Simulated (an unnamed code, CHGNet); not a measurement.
**Wurtzite BeO: equilibrium volume per atom by level of theory**

No measured value is used here.

| level (code) | value (Å³/atom) |
|---|---|
| CHGNet 0.3.0 | 7.00 |
| LDA (unnamed code) | … |
| PBE (unnamed code) | 7.01 |
| PBEsol (unnamed code) | 6.86 |
| PBE-D3(BJ) (unnamed code) | 6.85 |
| PBE-D4 (unnamed code) | 6.88 |
| rVV10 (unnamed code) | … |
| r²SCAN (unnamed code) | 6.85 |
| r²SCAN-D4 (unnamed code) | … |
| r²SCAN+rVV10 (unnamed code) | 6.82 |
| HSE06 (unnamed code) | 6.81 |

Q: Fill in the missing entries.

A: 
- LDA (unnamed code), value (Å³/atom): 6.65
- rVV10 (unnamed code), value (Å³/atom): 7.04
- r²SCAN-D4 (unnamed code), value (Å³/atom): 6.79

PBE-D4, r²SCAN-D4: a distance lies near a switch of the dispersion term, which can move the cell. Cutoffs and k meshes differ between the levels. The unnamed code's density-functional and Hartree–Fock values are scalar-relativistic unless marked +SOC, with PAW data made under PBE.

Machine-learned potentials (CHGNet 0.3.0) are trained on DFT data: a solid inside that data is no test of them.
